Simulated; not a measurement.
Born–Oppenheimer molecular dynamics of CH3NOS (7 atoms, charge 0, multiplicity 1). It goes on from the last frame of an earlier run, with new velocities.

Computed with RKS PBE-D4/def2-SVP.

```
ensemble        : NVT, Langevin thermostat
time step       : 0.25 fs
steps asked     : 150
set temperature : 700 K
friction        : 0.001 /fs
seed            : 525766
```

First frame:

```xyz
7
Properties=species:S:1:pos:R:3
N -1.101 0.722 -0.908
C -0.478 -0.281 -0.261
O 0.858 -0.164 -0.553
S -0.980 -1.508 0.683
H -2.149 0.732 -0.668
H -0.676 1.335 -1.657
H 1.430 -0.657 0.164
```

(1) What does the run give?

(2) What happens to the structure?

(3) How do temperature and energy run in time?

## Answers

(1) All steps were run.

| Quantity | Value |
| --- | --- |
| steps done | 150 |
| time covered | 37.5 fs |
| mean temperature over the second half | 632 K |
| spread of the potential energy over the second half | 15.5 meV per atom |
| mean potential energy of the second half above the start | -10.2 meV per atom |

A run of 0.037 ps of so small a system gives no equilibrium averages.

(2) The same pairs are bonded in the first frame and the last. Pairs count as bonded within 1.25 times the sum of covalent radii (0.12 Å more for H–H). Another seed would give other details.

(3) 
| time (fs) | T (K) | potential energy less start (eV) |
| --- | --- | --- |
| 0 | 600 | 0.000 |
| 3 | 740 | -0.162 |
| 6 | 700 | -0.142 |
| 9 | 484 | 0.072 |
| 12 | 581 | -0.023 |
| 15 | 492 | 0.062 |
| 18 | 538 | 0.030 |
| 21 | 718 | -0.163 |
| 24 | 506 | 0.022 |
| 27 | 503 | 0.047 |
| 30 | 609 | -0.030 |
| 33 | 661 | -0.073 |
| 36 | 831 | -0.243 |

Time of the run: 3 min on 1 thread of Arm Neoverse V1 (shared host), peak memory 0.093 GiB.
